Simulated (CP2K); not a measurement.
# PM6 run of C5H11Cl (1-chloro-3-methylbutane)

Aim: the vertical singlet–triplet gap of C5H11Cl (1-chloro-3-methylbutane) at PM6, from 2 runs. 

The calculation is run with CP2K 2026.2.

1 further run of the same task is left out (set aside as unsound or not needed).

### 1 The system as given

The species is C5H11Cl (17 atoms), meant as a singlet with charge 0. SMILES: `CC(C)CCCl`. The coordinates come from a GFN2-xTB relaxation. This is one conformer, not always the lowest.

Bond lengths: C1–C2 1.527 Å, C2–C3 1.527 Å, C2–C4 1.534 Å, C4–C5 1.519 Å, C5–Cl6 1.788 Å, C1–H7 1.088 Å, C1–H8 1.088 Å, C1–H9 1.087 Å, C2–H10 1.095 Å, C3–H11 1.088 Å, C3–H12 1.087 Å, C3–H13 1.087 Å, C4–H14 1.093 Å, C4–H15 1.092 Å, C5–H16 1.090 Å, C5–H17 1.089 Å. Some angles: C1–C2–C3 110.0°, C1–C2–C4 109.5°, C3–C2–C4 111.7°, C2–C4–C5 114.3°, C4–C5–Cl6 111.2°, C1–C2–H10 108.5°, C3–C2–H10 108.7°, C4–C2–H10 108.3°, C2–C1–H7 110.8°, C2–C1–H8 110.4°.

### 2 A single-point energy at PM6

mol.inp reads:

```
&GLOBAL
   PROJECT_NAME mol
   RUN_TYPE ENERGY
   PRINT_LEVEL MEDIUM
&END GLOBAL

&FORCE_EVAL
   METHOD Quickstep
   &DFT
      &QS
         METHOD PM6
         EPS_DEFAULT 1.0E-10
         &SE
            &COULOMB
               CUTOFF [angstrom] 50
               RC_RANGE [angstrom] 0
            &END COULOMB
            &EXCHANGE
               CUTOFF [angstrom] 50
               RC_RANGE [angstrom] 0
            &END EXCHANGE
         &END SE
      &END QS
      &POISSON
         PERIODIC NONE
         POISSON_SOLVER ANALYTIC
      &END POISSON
      &SCF
         SCF_GUESS ATOMIC
         EPS_SCF 1.0E-07
         MAX_SCF 40
         &OT
            MINIMIZER CG
            PRECONDITIONER FULL_ALL
         &END OT
         &OUTER_SCF
            EPS_SCF 1.0E-07
            MAX_SCF 10
         &END OUTER_SCF
      &END SCF
      &PRINT
         &MOMENTS
            PERIODIC F
            REFERENCE COM
            MAX_MOMENT 1
         &END MOMENTS
         &MO_CUBES
            NLUMO 5
            NHOMO -1
            WRITE_CUBE F
         &END MO_CUBES
         &HIRSHFELD OFF
         &END HIRSHFELD
      &END PRINT
   &END DFT
   &SUBSYS
      &CELL
         ABC 15.7 17.1 15.3
         PERIODIC NONE
      &END CELL
      &COORD
         C      6.994385     6.682525     7.444400
         C      7.649125     7.976345     7.924130
         C      9.026425     7.677845     8.511700
         C      7.732305     8.970855     6.759490
         C      8.169935    10.369405     7.160210
         Cl     6.987175    11.124205     8.268670
         H      5.999805     6.875735     7.049030
         H      7.592855     6.221955     6.660770
         H      6.903245     5.975795     8.265530
         H      7.020845     8.414655     8.705910
         H      9.700195     7.313755     7.738360
         H      8.945615     6.914175     9.281600
         H      9.464465     8.562715     8.965870
         H      8.445625     8.599855     6.018400
         H      6.753755     9.036145     6.278950
         H      8.232305    11.022485     6.289640
         H      9.125545    10.364805     7.681500
      &END COORD
   &END SUBSYS
&END FORCE_EVAL
```

Run with:

```console
$ OMP_NUM_THREADS=1 cp2k.psmp -i mol.inp -o mol.out
```

The log of the run:

```text
CP2K| version string:                                       CP2K version 2026.2
 CP2K| Input file name                                                   mol.inp

 GLOBAL| Basis set file name                                           BASIS_SET
 GLOBAL| Potential file name                                           POTENTIAL
 GLOBAL| Coordinate file name                                      __STD_INPUT__
 GLOBAL| Method name                                                        CP2K
 GLOBAL| Project name                                                        mol
 GLOBAL| Run type                                                         ENERGY
 GLOBAL| FFT library                                                       FFTW3
 GLOBAL| Diagonalization library                                       ScaLAPACK
 GLOBAL| Global print level                                               MEDIUM
 GLOBAL| Total number of message passing processes                             1
 GLOBAL| Number of threads for this process                                    1
 GLOBAL| CPU model name                          Intel(R) Xeon(R) Platinum 8488C

 CELL| Volume [angstrom^3]:                                          4107.591000
 CELL| Vector a [angstrom]:      15.700     0.000     0.000   |a| =    15.700000
 CELL| Vector b [angstrom]:       0.000    17.100     0.000   |b| =    17.100000
 CELL| Vector c [angstrom]:       0.000     0.000    15.300   |c| =    15.300000
 CELL| Angle (b,c), alpha [degree]:                                    90.000000
 CELL| Angle (a,c), beta  [degree]:                                    90.000000
 CELL| Angle (a,b), gamma [degree]:                                    90.000000
 CELL| Numerically orthorhombic:                                             YES
 CELL| Periodicity                                                          NONE

 GENERATE|  Preliminary Number of Bonds generated:                             0
 GENERATE|  Achieved consistency in connectivity generation.

                                   2008 - 2015

 SEMIEMPIRICAL|                             Coulomb Integral cutoff/taper values
 SEMIEMPIRICAL| Cutoff [a.u.]                                             94.486
 SEMIEMPIRICAL| Taper  [a.u.]                                             94.486
 SEMIEMPIRICAL| Range  [a.u.]                                              0.000

 SEMIEMPIRICAL|                            Exchange Integral cutoff/taper values
 SEMIEMPIRICAL| Cutoff [a.u.]                                             94.486
 SEMIEMPIRICAL| Taper  [a.u.]                                             94.486
 SEMIEMPIRICAL| Range  [a.u.]                                              0.000

 ATOMIC KIND INFORMATION

  1. Atomic kind: C                                     Number of atoms:       5

     Orbital Basis Set                                             Carbon_STO-6G

       Number of orbital shell sets:                                           2
       Number of orbital shells:                                               2
       Number of primitive Cartesian functions:                               12
       Number of Cartesian basis functions:                                    4
       Number of spherical basis functions:                                    4
       Norm type:                                                              2

     AE Potential information for                                         Carbon
       Gaussian exponent of the core charge distribution:               3.373250
       Electronic configuration (s p d ...):                       2   2   0   0

  2. Atomic kind: Cl                                    Number of atoms:       1

     Orbital Basis Set                                           Chlorine_STO-6G

       Number of orbital shell sets:                                           3
       Number of orbital shells:                                               3
       Number of primitive Cartesian functions:                               18
       Number of Cartesian basis functions:                                   10
       Number of spherical basis functions:                                    9
       Norm type:                                                              2

     AE Potential information for                                       Chlorine
       Gaussian exponent of the core charge distribution:               2.040608
       Electronic configuration (s p d ...):                       2   5   0   0

  3. Atomic kind: H                                     Number of atoms:      11

     Orbital Basis Set                                           Hydrogen_STO-6G

       Number of orbital shell sets:                                           1
       Number of orbital shells:                                               1
       Number of primitive Cartesian functions:                                6
       Number of Cartesian basis functions:                                    1
       Number of spherical basis functions:                                    1
       Norm type:                                                              2

     AE Potential information for                                       Hydrogen
       Gaussian exponent of the core charge distribution:              12.500000
       Electronic configuration (s p d ...):                       1   0   0   0

 MOLECULE KIND INFORMATION

 All atoms are their own molecule, skipping detailed information

 TOTAL NUMBERS AND MAXIMUM NUMBERS

  Total number of            - Atomic kinds:                                   3
                             - Atoms:                                         17
                             - Shell sets:                                    24
                             - Shells:                                        24
                             - Primitive Cartesian functions:                144
                             - Cartesian basis functions:                     41
                             - Spherical basis functions:                     40

  Maximum angular momentum of the orbital basis functions:                     2

 MODULE QUICKSTEP: ATOMIC COORDINATES IN ANGSTROM

   Atom Kind Element         X             Y             Z       Z(eff)     Mass
      1    1 C     6      6.994385      6.682525      7.444400   4.0000  12.0107
      2    1 C     6      7.649125      7.976345      7.924130   4.0000  12.0107
      3    1 C     6      9.026425      7.677845      8.511700   4.0000  12.0107
      4    1 C     6      7.732305      8.970855      6.759490   4.0000  12.0107
      5    1 C     6      8.169935     10.369405      7.160210   4.0000  12.0107
      6    2 Cl   17      6.987175     11.124205      8.268670   7.0000  35.4530
[... 9 lines of this table left out ...]
     16    3 H     1      8.232305     11.022485      6.289640   1.0000   1.0079
     17    3 H     1      9.125545     10.364805      7.681500   1.0000   1.0079

 SCF PARAMETERS         Density guess:                                    ATOMIC
                        --------------------------------------------------------
                        max_scf:                                              40
                        max_scf_history:                                       0
                        max_diis:                                              4
                        --------------------------------------------------------
                        eps_scf:                                        1.00E-07
                        eps_scf_history:                                0.00E+00
                        eps_diis:                                       0.00E+00
                        eps_eigval:                                     1.00E-05
                        --------------------------------------------------------
                        level_shift [a.u.]:                             0.000000
                        --------------------------------------------------------
                        Outer loop SCF in use
                        No variables optimised in outer loop
                        eps_scf                                         1.00E-07
                        max_scf                                               10
                        No outer loop optimization
                        step_size                                       5.00E-01

 PW_GRID| Information for grid number                                          1
 PW_GRID| Cutoff [a.u.]                                                      1.0
 PW_GRID| spherical cutoff:                                                   NO
 PW_GRID|   Bounds   1             -7       7                Points:          15
 PW_GRID|   Bounds   2             -7       7                Points:          15
 PW_GRID|   Bounds   3             -7       7                Points:          15
 PW_GRID| Volume element (a.u.^3)   8.213         Volume (a.u.^3)     27719.3984
 PW_GRID| Grid span                                                    FULLSPACE

 POISSON| Solver                                                        ANALYTIC
 POISSON| Periodicity                                                       NONE

 Extrapolation method: initial_guess

 Number of electrons:                                                         38
 Number of occupied orbitals:                                                 19
 Number of molecular orbitals:                                                19

 Number of orbital functions:                                                 40
 Number of independent orbital functions:                                     40

 SCF WAVEFUNCTION OPTIMIZATION

  ----------------------------------- OT ---------------------------------------
  Minimizer      : CG                  : conjugate gradient
  Preconditioner : FULL_ALL            : diagonalization, state selective
  Precond_solver : DEFAULT
  Line search    : 2PNT                : 2 energies, one gradient
  stepsize       :    0.15000000                  energy_gap     :    0.08000000
  eps_taylor     :   0.10000E-15                  max_taylor     :             4
  ----------------------------------- OT ---------------------------------------

  Step     Update method      Time    Convergence         Total energy    Change
  ------------------------------------------------------------------------------
     1 OT CG       0.15E+00    0.0     0.30230039       -28.0655059009 -2.81E+01
     - OT LS       0.11E+00    0.0                      -31.4576187525
     2 OT CG       0.11E+00    0.0     0.26265875       -32.4408344581 -4.38E+00
     - OT LS       0.45E-01    0.0                      -31.3783922319
     3 OT CG       0.45E-01    0.0     0.28731066       -33.4459381813 -1.01E+00
     - OT LS       0.68E-01    0.0                      -35.3145302721
[... 71 lines of this table left out ...]
     - OT LS       0.98E-01    0.0                      -37.3905478718
    40 OT CG       0.98E-01    0.0     0.00055350       -37.3905479161 -1.61E-05

  Leaving inner SCF loop after reaching    40 steps.

  Core-core repulsion energy [eV]:                           3491.96323775343171
  Core Hamiltonian energy [eV]:                             -1610.55636109901116
  Two-electron integral energy [eV]:                        -5797.71085721399868
  Electronic energy [eV]:                                   -4509.41178970601050

  Total energy [eV]:                                        -1017.44855195257901

  Atomic reference energy [eV]:                              1015.79631539478657
  Heat of formation [kcal/mol]:                               -38.10148318935748

  outer SCF iter =    1 RMS gradient =   0.55E-03 energy =        -37.3905479161

  ----------------------------------- OT ---------------------------------------
  Minimizer      : CG                  : conjugate gradient
  Preconditioner : FULL_ALL            : diagonalization, state selective
  Precond_solver : DEFAULT
  Line search    : 2PNT                : 2 energies, one gradient
  stepsize       :    0.15000000                  energy_gap     :    0.08000000
  eps_taylor     :   0.10000E-15                  max_taylor     :             4
  ----------------------------------- OT ---------------------------------------

  Step     Update method      Time    Convergence         Total energy    Change
  ------------------------------------------------------------------------------
     1 OT CG       0.15E+00    0.0     0.00120066       -37.3905582043 -1.03E-05
     - OT LS       0.34E+00    0.0                      -37.3906866013
     2 OT CG       0.34E+00    0.0     0.00019345       -37.3907460279 -1.88E-04
     - OT LS       0.40E+00    0.0                      -37.3907516278
     3 OT CG       0.40E+00    0.0     0.00005529       -37.3907517542 -5.73E-06
     - OT LS       0.43E+00    0.0                      -37.3907522517
[... 9 lines of this table left out ...]
     - OT LS       0.42E+00    0.0                      -37.3907523177
     9 OT CG       0.42E+00    0.0     0.00000003       -37.3907523177 -2.96E-12

  *** SCF run converged in     9 steps ***

  Core-core repulsion energy [eV]:                           3491.96323775343171
  Core Hamiltonian energy [eV]:                             -1610.55387177021976
  Two-electron integral energy [eV]:                        -5797.72695997071787
  Electronic energy [eV]:                                   -4509.41735175557915

  Total energy [eV]:                                        -1017.45411400214687

  Atomic reference energy [eV]:                              1015.79631539478657
  Heat of formation [kcal/mol]:                               -38.22974710962389

  outer SCF iter =    2 RMS gradient =   0.34E-07 energy =        -37.3907523177
  outer SCF loop converged in   2 iterations or   96 steps

 POPULATION ANALYSIS

  # Atom   Element   Kind        Atomic population                    Net charge
       1      C         1                 4.505327                     -0.505327
       2      C         1                 3.969781                      0.030219
       3      C         1                 4.502213                     -0.502213
       4      C         1                 4.321478                     -0.321478
       5      C         1                 4.158995                     -0.158995
       6      Cl        2                 7.183215                     -0.183215
[... 9 lines of this table left out ...]
      16      H         3                 0.853372                      0.146628
      17      H         3                 0.848274                      0.151726
 # Total charge                          38.000000                      0.000000

 SE_DIPOLE| Dipole type                                             non-periodic
 SE_DIPOLE| Moment [a.u.]          -0.51190109       0.50133361       0.50987410
 SE_DIPOLE| Moment [Debye]         -1.30112267       1.27426282       1.29597056
 SE_DIPOLE| Derivative [a.u.]       0.00000000       0.00000000       0.00000000

 *** WARNING in qs_scf_post_se.F:140 :: Printing of MO cube files not ***
 *** implemented for Semi-Empirical method.                           ***

 ENERGY| Total FORCE_EVAL ( QS ) energy [hartree]            -37.390752317692289

 MEMORY| Estimated peak process memory [MiB]                                 188

 -------------------------------------------------------------------------------
 ----                             MULTIGRID INFO                            ----
 -------------------------------------------------------------------------------
 total grid count     :          1332              cutoff [a.u.]            1.00

 -------------------------------------------------------------------------------
 -                                                                             -
 -                                T I M I N G                                  -
 -                                                                             -
 -------------------------------------------------------------------------------
 SUBROUTINE                       CALLS  ASD         SELF TIME        TOTAL TIME
                                MAXIMUM       AVERAGE  MAXIMUM  AVERAGE  MAXIMUM
 CP2K                                 1  1.0    0.004    0.004    1.004    1.004
 qs_energies                          1  2.0    0.000    0.000    0.994    0.994
 scf_env_do_scf                       1  3.0    0.000    0.000    0.990    0.990
 scf_env_do_scf_inner_loop           96  4.0    0.007    0.007    0.969    0.969
 qs_scf_new_mos                      96  5.0    0.001    0.001    0.838    0.838
 qs_scf_loop_do_ot                   96  6.0    0.001    0.001    0.838    0.838
 ot_scf_mini                         96  7.0    0.001    0.001    0.775    0.775
 dbcsr_multiply_generic            1338 10.0    0.038    0.038    0.681    0.681
 ot_mini                             96  8.0    0.001    0.001    0.377    0.377
 make_m2s                          2676 11.0    0.022    0.022    0.329    0.329
 qs_ot_get_p                         98  8.0    0.001    0.001    0.304    0.304
 qs_ot_get_derivative                49  9.0    0.000    0.000    0.302    0.302
 make_images                       2676 12.0    0.045    0.045    0.203    0.203
 qs_ot_get_derivative_diag           39 10.0    0.001    0.001    0.188    0.188
 multiply_cannon                   1338 11.0    0.073    0.073    0.156    0.156
 -------------------------------------------------------------------------------

 -------------------------------------------------------------------------------
```

It took 2 s on 1 thread of Intel Xeon Platinum 8488C (Sapphire Rapids), shared host; peak memory 0.18 GiB.

(Continued in part 2 of 2.)
